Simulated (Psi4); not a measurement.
# UB3LYP/6-31G(d) (Cartesian functions) run of C2H3FO (SMILES CO[C]F), part 2 of 2

Psi4 1.11.

**3. The doublet cation**

job.inp

```
memory 1600 MB

molecule molecule1 {
  1 2
  C
  O 1 R2
  C 2 R3 1 A3
  F 3 R4 2 A4 1 D4
  H 1 R5 2 A5 3 D5
  H 1 R6 5 A6 2 D6
  H 1 R7 6 A7 5 D7

  R2 = 1.448305
  R3 = 1.30792
  A3 = 119.31512
  R4 = 1.35334
  A4 = 121.92728
  D4 = 89.35849
  R5 = 1.090834
  A5 = 110.23498
  D5 = -55.51265
  R6 = 1.087134
  A6 = 110.83158
  D6 = 116.52101
  R7 = 1.091599
  A7 = 110.11071
  D7 = -121.85713
  units angstrom
  symmetry c1
}

set basis 6-31G*
set reference uks
set puream false
set e_convergence 1e-09
set d_convergence 1e-08
set scf_type pk
set dft_radial_points 99
set dft_spherical_points 590
set maxiter 200

e, wfn = energy("b3lyp", return_wfn=True)
oeprop(wfn, "QUADRUPOLE", "LOWDIN_CHARGES", "WIBERG_LOWDIN_INDICES")
print_variables()
```

Launch:

```
psi4 -n 1 job.inp job.out
```

job.out:

```text
Psi4 1.11 release

   => Loading Basis Set <=

    Name: 6-31G*
    Role: ORBITAL
    Keyword: BASIS

         ---------------------------------------------------------
                                   SCF
                              UKS Reference
                        1 Threads,   1525 MiB Core
         ---------------------------------------------------------

  ==> Geometry <==

    Molecular point group: c1
    Full point group: C1

    Geometry (in Angstrom), charge = 1, multiplicity = 2:

       Center              X                  Y                   Z               Mass
    ------------   -----------------  -----------------  -----------------  -----------------
         C           -0.351747366465     0.762387929051    -1.504487610772    12.000000000000
         O           -0.351747366465     0.762387929051    -0.056182610772    15.994914619570
         C           -0.351747366465    -0.378039962724     0.584191459644    12.000000000000
         F            0.796787348117    -1.008387163063     0.923395781590    18.998403162730
         H            0.491881959249     0.182851756608    -1.881775566029     1.007825032230
         H           -0.265304638817     1.806003909521    -1.796469928903     1.007825032230
         H           -1.287854179880     0.344129092839    -1.879123376028     1.007825032230

  Running in c1 symmetry.

  Rotational constants: A =      0.96034  B =      0.16120  C =      0.14902 [cm^-1]
  Rotational constants: A =  28790.39483  B =   4832.62538  C =   4467.37609 [MHz]
  Nuclear repulsion =  114.430362042629838

  Charge       = 1
  Multiplicity = 2
  Electrons    = 31
  Nalpha       = 16
  Nbeta        = 15

  ==> Algorithm <==

  SCF Algorithm Type is PK.
  DIIS enabled.
  MOM disabled.
  Fractional occupation disabled.
  Guess Type is SAD.
  Energy threshold   = 1.00e-09
  Density threshold  = 1.00e-08
  Integral threshold = 1.00e-12

  ==> Primary Basis <==

  Basis Set: 6-31G*
    Blend: 6-31G*
    Number of shells: 30
    Number of basis functions: 66
    Number of Cartesian functions: 66
    Spherical Harmonics?: false
    Max angular momentum: 2

  ==> DFT Potential <==

   => LibXC <=

    Version 7.1.2

   => Composite Functional: B3LYP <=

    B3LYP Hyb-GGA Exchange-Correlation Functional

    Deriv               =              1
    GGA                 =           TRUE
    Meta                =          FALSE

    Exchange Hybrid     =           TRUE
    MP2 Hybrid          =          FALSE

   => Exchange Functionals <=

    0.0800   Slater exchange
    0.7200         Becke 88

   => Exact (HF) Exchange <=

    0.2000               HF

   => Correlation Functionals <=

    0.1900   Vosko, Wilk & Nusair (VWN5_RPA)
    0.8100   Lee, Yang & Parr

   => LibXC Density Thresholds  <==

    XC_HYB_GGA_XC_B3LYP:  1.00E-15

   => Molecular Quadrature <=

    Radial Scheme          =       TREUTLER
    Pruning Scheme         =           NONE
    Nuclear Scheme         =       TREUTLER

    Blocking Scheme        =         OCTREE
    BS radius alpha        =              1
    Pruning alpha          =              1
    Radial Points          =             99
    Spherical Points       =            590
    Total Points           =         386812
    Total Blocks           =           2831
    Max Points             =            256
    Max Functions          =             66
    Weights Tolerance      =       1.00E-15

  ==> Integral Setup <==

  Using in-core PK algorithm.
   Calculation information:
      Number of atoms:                   7
      Number of AO shells:              30
      Number of primitives:             72
      Number of atomic orbitals:        66
      Number of basis functions:        66

      Integral cutoff                 1.00e-12
      Number of threads:                 1

  Performing in-core PK
  Using 4890732 doubles for integral storage.
  We computed 103051 shell quartets total.
  Whereas there are 108345 unique shell quartets.

  ==> DiskJK: Disk-Based J/K Matrices <==

    J tasked:                  Yes
    K tasked:                  Yes
    wK tasked:                  No
    Memory [MiB]:              499
    Schwarz Cutoff:          1E-12

  Cached 100.0% of DFT collocation blocks in 0.630 [GiB].

  Minimum eigenvalue in the overlap matrix is 5.5794252409E-03.
  Reciprocal condition number of the overlap matrix is 8.9857503469E-04.
    Using symmetric orthogonalization.

  ==> Pre-Iterations <==

  SCF Guess: Superposition of Atomic Densities via on-the-fly atomic UHF (no occupation information).

   -------------------------
    Irrep   Nso     Nmo
   -------------------------
     A         66      66
   -------------------------
    Total      66      66
   -------------------------

  ==> Iterations <==

                        Total Energy        Delta E     RMS |[F,P]|

   @UKS iter SAD:  -252.41299954683319   -2.52413e+02   0.00000e+00
   @UKS iter   1:  -252.49679806585027   -8.37985e-02   7.77478e-03 ADIIS/DIIS
   @UKS iter   2:  -251.92389534091541    5.72903e-01   1.92797e-02 ADIIS/DIIS
   @UKS iter   3:  -252.60363337521838   -6.79738e-01   2.97441e-03 ADIIS/DIIS
   @UKS iter   4:  -252.61536328163550   -1.17299e-02   1.63053e-03 ADIIS/DIIS
   @UKS iter   5:  -252.61888536599761   -3.52208e-03   5.60332e-04 ADIIS/DIIS
   @UKS iter   6:  -252.61938821822571   -5.02852e-04   1.32902e-04 ADIIS/DIIS
   @UKS iter   7:  -252.61942190903690   -3.36908e-05   2.42987e-05 DIIS
   @UKS iter   8:  -252.61942370846035   -1.79942e-06   7.06001e-06 DIIS
   @UKS iter   9:  -252.61942392569446   -2.17234e-07   2.19025e-06 DIIS
   @UKS iter  10:  -252.61942395469566   -2.90012e-08   1.19379e-06 DIIS
   @UKS iter  11:  -252.61942396178586   -7.09019e-09   3.77709e-07 DIIS
   @UKS iter  12:  -252.61942396258118   -7.95325e-10   7.79102e-08 DIIS
   @UKS iter  13:  -252.61942396264590   -6.47162e-11   3.43074e-08 DIIS
   @UKS iter  14:  -252.61942396265931   -1.34150e-11   1.11223e-08 DIIS
   @UKS iter  15:  -252.61942396266045   -1.13687e-12   3.19627e-09 DIIS
  Energy and wave function converged.

  ==> Post-Iterations <==

   Electrons on quadrature grid:
      Nalpha   =   16.0000000755 ; deviation = 7.552e-08
      Nbeta    =   15.0000000638 ; deviation = 6.380e-08
      Ntotal   =   31.0000001393 ; deviation = 1.393e-07

   @Spin Contamination Metric:   4.132906409E-03
   @S^2 Expected:                7.500000000E-01
   @S^2 Observed:                7.541329064E-01
   @S   Expected:                5.000000000E-01
   @S   Observed:                5.000000000E-01

    Orbital Energies [Eh]
    ---------------------

    Alpha Occupied:

       1A    -25.069864     2A    -19.552873     3A    -10.729837
       4A    -10.498787     5A     -1.561302     6A     -1.421686
       7A     -1.035658     8A     -0.924717     9A     -0.844623
      10A     -0.808546    11A     -0.797939    12A     -0.736302
      13A     -0.729347    14A     -0.654640    15A     -0.635576
      16A     -0.585756

    Alpha Virtual:

      17A     -0.404389    18A     -0.171917    19A     -0.130354
      20A     -0.086671    21A     -0.051465    22A     -0.040935
      23A      0.001712    24A      0.215879    25A      0.223264
      26A      0.241342    27A      0.245019    28A      0.278253
      29A      0.336109    30A      0.440877    31A      0.589020
      32A      0.617866    33A      0.681038    34A      0.697356
      35A      0.713961    36A      0.762455    37A      0.837192
      38A      0.926198    39A      0.941361    40A      1.036787
      41A      1.092733    42A      1.130786    43A      1.140099
      44A      1.229522    45A      1.267340    46A      1.436104
      47A      1.459849    48A      1.497888    49A      1.579801
      50A      1.634657    51A      1.687506    52A      1.749008
      53A      1.827412    54A      1.901255    55A      1.952723
      56A      2.051234    57A      2.089117    58A      2.213052
      59A      2.359042    60A      2.500656    61A      2.546586
      62A      2.723164    63A      3.545858    64A      3.773224
      65A      3.873252    66A      4.009328

    Beta Occupied:

       1A    -25.064599     2A    -19.545635     3A    -10.715871
       4A    -10.498795     5A     -1.548391     6A     -1.405799
       7A     -1.026636     8A     -0.905336     9A     -0.830356
      10A     -0.790928    11A     -0.776265    12A     -0.732531
      13A     -0.718006    14A     -0.641402    15A     -0.615219

    Beta Virtual:

      16A     -0.441709    17A     -0.376094    18A     -0.160666
      19A     -0.115227    20A     -0.085082    21A     -0.049618
      22A     -0.036634    23A      0.024727    24A      0.223017
      25A      0.238309    26A      0.246979    27A      0.269453
      28A      0.290307    29A      0.341349    30A      0.446414
      31A      0.592869    32A      0.620040    33A      0.685049
      34A      0.700170    35A      0.730256    36A      0.765647
      37A      0.847797    38A      0.932275    39A      0.950074
      40A      1.059143    41A      1.099272    42A      1.143980
      43A      1.153677    44A      1.248109    45A      1.284787
      46A      1.447770    47A      1.471188    48A      1.503132
      49A      1.583937    50A      1.645911    51A      1.696775
      52A      1.762754    53A      1.833579    54A      1.909006
      55A      1.969498    56A      2.071947    57A      2.099894
      58A      2.226242    59A      2.380958    60A      2.514021
      61A      2.555941    62A      2.734401    63A      3.555650
      64A      3.805709    65A      3.877913    66A      4.012501

    Final Occupation by Irrep:
              A
    DOCC [    15 ]
    SOCC [     1 ]
    NA   [    16 ]
    NB   [    15 ]

  @UKS Final Energy:  -252.61942396266045

   => Energetics <=

    Nuclear Repulsion Energy =            114.4303620426298380
    One-Electron Energy =                -563.9769516004946581
    Two-Electron Energy =                 221.5929488717916342
    DFT Exchange-Correlation Energy =     -24.6657832765872733
    Empirical Dispersion Energy =           0.0000000000000000
    VV10 Nonlocal Energy =                  0.0000000000000000
    Total Energy =                       -252.6194239626604485

  UHF NO Occupations:
  HONO-2 :   14  A 1.9995586
  HONO-1 :   15  A 1.9987965
  HONO-0 :   16  A 1.0000000
  LUNO+0 :   17  A 0.0012035
  LUNO+1 :   18  A 0.0004414
  LUNO+2 :   19  A 0.0003262
  LUNO+3 :   20  A 0.0000445

Computation Completed

Properties will be evaluated at   0.000000,   0.000000,   0.000000 [a0]

Properties computed using the SCF density matrix

 Multipole Moments:

 ------------------------------------------------------------------------------------
     Multipole            Electronic (a.u.)      Nuclear  (a.u.)        Total (a.u.)
 ------------------------------------------------------------------------------------

 L = 1.  Multiply by 2.5417464519 to convert [e a0] to [Debye]
 Dipole X            :          1.3145082           -1.7482576           -0.4337493
 Dipole Y            :         -2.9823780            3.1420316            0.1596536
 Dipole Z            :          5.2784701           -6.0812230           -0.8027529
 Magnitude           :                                                    0.9263045

 ------------------------------------------------------------------------------------

	total time  =         15 seconds =       0.25 minutes

Properties will be evaluated at   0.000000,   0.000000,   0.000000 [a0]
OEProp: No title given, name of density matrix used for the following properties is 'SCF alpha density'

 Multipole Moments:

 ------------------------------------------------------------------------------------
     Multipole            Electronic (a.u.)      Nuclear  (a.u.)        Total (a.u.)
 ------------------------------------------------------------------------------------

 L = 1.  Multiply by 2.5417464519 to convert [e a0] to [Debye]
 Dipole X            :          1.3145082           -1.7482576           -0.4337493
 Dipole Y            :         -2.9823780            3.1420316            0.1596536
 Dipole Z            :          5.2784701           -6.0812230           -0.8027529
 Magnitude           :                                                    0.9263045

 L = 2.  Multiply by 1.3450342976 to convert [e a0^2] to [Debye ang]
 Quadrupole XX       :        -50.4066029           36.2793679          -14.1272350
 Quadrupole XY       :         38.8772551          -39.3535733           -0.4763182
 Quadrupole XZ       :        -37.1609089           38.1859501            1.0250411
 Quadrupole YY       :        -89.8822431           76.9917720          -12.8904711
 Quadrupole YZ       :         72.7574836          -75.5823435           -2.8248598
 Quadrupole ZZ       :       -128.8996580          120.0851032           -8.8145548
 Traceless XX        :         39.3228985          -41.5060465           -2.1831480
 Traceless YY        :         -0.1527418           -0.7936423           -0.9463841
 Traceless ZZ        :        -39.1701567           42.2996888            3.1295322

 ------------------------------------------------------------------------------------
  Lowdin Charges: (a.u.)
   Center  Symbol    Alpha    Beta     Spin     Total
       1     C     3.11774  3.11127  0.00647 -0.22902
       2     O     4.11271  3.88922  0.22349 -0.00192
       3     C     3.04685  2.42254  0.62430  0.53061
       4     F     4.53500  4.40995  0.12505  0.05505
       5     H     0.40132  0.39566  0.00566  0.20302
       6     H     0.38729  0.38442  0.00287  0.22829
       7     H     0.39909  0.38694  0.01215  0.21397

  Total alpha = 16.00000, Total beta = 15.00000, Total charge =  1.00000

  Wiberg Bond Indices using Orthogonal Lowdin Orbitals:

  Total Bond Index:
  Irrep: 1 Size: 7 x 7

                 1                   2                   3                   4                   5

    1     0.00000000000000     0.91268775003978     0.10583015907263     0.01780114683108     0.92620066291019
    2     0.91268775003978     0.00000000000000     1.80428011475903     0.14299508387872     0.02160310147408
    3     0.10583015907263     1.80428011475903     0.00000000000000     1.51497997649615     0.01282228636038
    4     0.01780114683108     0.14299508387872     1.51497997649615     0.00000000000000     0.00264998011961
    5     0.92620066291019     0.02160310147408     0.01282228636038     0.00264998011961     0.00000000000000
    6     0.91946923958513     0.01998371976407     0.01331191054105     0.00120983948888     0.00708313416322
    7     0.92057634625690     0.01964973260259     0.01642303048611     0.00231481762362     0.00693800598048

                 6                   7

    1     0.91946923958513     0.92057634625690
    2     0.01998371976407     0.01964973260259
    3     0.01331191054105     0.01642303048611
    4     0.00120983948888     0.00231481762362
    5     0.00708313416322     0.00693800598048
    6     0.00000000000000     0.00676777307850
    7     0.00676777307850     0.00000000000000

  Alpha Contribution:
  Irrep: 1 Size: 7 x 7

                 1                   2                   3                   4                   5

    1     0.00000000000000     0.45004056240973     0.05112081874426     0.00809300186476     0.46645719191547
    2     0.45004056240973     0.00000000000000     0.81718874935799     0.07018064480001     0.01171136622959
    3     0.05112081874426     0.81718874935799     0.00000000000000     0.71790836956272     0.00387141500856
    4     0.00809300186476     0.07018064480001     0.71790836956272     0.00000000000000     0.00114966847061
    5     0.46645719191547     0.01171136622959     0.00387141500856     0.00114966847061     0.00000000000000
    6     0.46238359942703     0.01026680042150     0.00497756053285     0.00026018753640     0.00341289161628
    7     0.46556261943722     0.01190968400004     0.00370534577080     0.00073122269828     0.00362454946255

                 6                   7

    1     0.46238359942703     0.46556261943722
    2     0.01026680042150     0.01190968400004
    3     0.00497756053285     0.00370534577080
    4     0.00026018753640     0.00073122269828
    5     0.00341289161628     0.00362454946255
    6     0.00000000000000     0.00341184111983
    7     0.00341184111983     0.00000000000000

  Beta Contribution:
  Irrep: 1 Size: 7 x 7

                 1                   2                   3                   4                   5

    1     0.00000000000000     0.46264718763006     0.05470934032836     0.00970814496633     0.45974347099472
    2     0.46264718763006     0.00000000000000     0.98709136540104     0.07281443907870     0.00989173524449
    3     0.05470934032836     0.98709136540104     0.00000000000000     0.79707160693343     0.00895087135182
    4     0.00970814496633     0.07281443907870     0.79707160693343     0.00000000000000     0.00150031164899
    5     0.45974347099472     0.00989173524449     0.00895087135182     0.00150031164899     0.00000000000000
    6     0.45708564015809     0.00971691934257     0.00833435000820     0.00094965195249     0.00367024254694
    7     0.45501372681969     0.00774004860255     0.01271768471531     0.00158359492535     0.00331345651794

                 6                   7

    1     0.45708564015809     0.45501372681969
    2     0.00971691934257     0.00774004860255
    3     0.00833435000820     0.01271768471531
    4     0.00094965195249     0.00158359492535
    5     0.00367024254694     0.00331345651794
    6     0.00000000000000     0.00335593195867
    7     0.00335593195867     0.00000000000000

  Atomic Valences:

 #  #
 Irrep: 1
      1:    3.802565304695713
      2:    2.921199502518267
      3:    3.467647477715338
      4:    1.681950844438065
      5:    0.977297171007953
      6:    0.967825616620842
      7:    0.972669706028205

  Variable Map:
  ----------------------------------------------------------------------------
  "CURRENT ENERGY"              =>    -252.619423962660
  "CURRENT REFERENCE ENERGY"    =>    -252.619423962660
  "DD SOLVATION ENERGY"         =>       0.000000000000
  "DFT FUNCTIONAL TOTAL ENERGY" =>    -252.619423962660
  "DFT TOTAL ENERGY"            =>    -252.619423962660
  "DFT VV10 ENERGY"             =>       0.000000000000
  "DFT XC ENERGY"               =>     -24.665783276587
  "GRID ELECTRONS ALPHA"        =>      16.000000075525
  "GRID ELECTRONS BETA"         =>      15.000000063798
  "GRID ELECTRONS TOTAL"        =>      31.000000139322
  "NUCLEAR REPULSION ENERGY"    =>     114.430362042630
  "ONE-ELECTRON ENERGY"         =>    -563.976951600495
  "PCM POLARIZATION ENERGY"     =>       0.000000000000
  "PE ENERGY"                   =>       0.000000000000
  "SCF ITERATION ENERGY"        =>    -252.619423962660
  "SCF ITERATIONS"              =>      15.000000000000
  "SCF TOTAL ENERGY"            =>    -252.619423962660
  "TWO-ELECTRON ENERGY"         =>     221.592948871792
  "XC GRID RADIAL POINTS"       =>      99.000000000000
  "XC GRID SPHERICAL POINTS"    =>     590.000000000000
  "XC GRID TOTAL POINTS"        =>  386812.000000000000

  Array Variable Map:
  ----------------------------------------------------------------------------
  "CURRENT DIPOLE"              =>      -0.433749316644 ... -0.802752940857 1 by 3
  "DIPOLE"                      =>      -0.433749316644 ... -0.802752940857 1 by 3
  "QUADRUPOLE"                  =>     -14.127234985883 ... -8.814554781882 1 by 6
  "SCF DIPOLE"                  =>      -0.433749316644 ... -0.802752940857 1 by 3
  "SCF TOTAL ENERGIES"          =>    -252.412999546833 ... -252.619423962660 1 by 16

    Psi4 run time: 0:00:14.53
```

It took 16 s on 1 thread of AMD EPYC 9R45 (Zen 5), shared host; peak memory 0.91 GiB.

**4. Outcome**

This closing draws on all 2 parts.

At UB3LYP/6-31G* (Cartesian functions):

```
                                          quantity          value
                      triplet C2H3FO: total energy  -252.91023 Eh
                     triplet C2H3FO: dipole moment         2.37 D
triplet C2H3FO: HOMO energy (highest over α and β)       -4.70 eV
 triplet C2H3FO: LUMO energy (lowest over α and β)       -2.63 eV
                              triplet C2H3FO: ⟨S²⟩          2.004
                      doublet cation: total energy  -252.61942 Eh
doublet cation: HOMO energy (highest over α and β)      -15.94 eV
 doublet cation: LUMO energy (lowest over α and β)      -12.02 eV
                              doublet cation: ⟨S²⟩          0.754
vertical ionisation energy (to the doublet cation)       7.913 eV
```

Removing an electron at fixed nuclei costs 7.91 eV (764 kJ/mol).
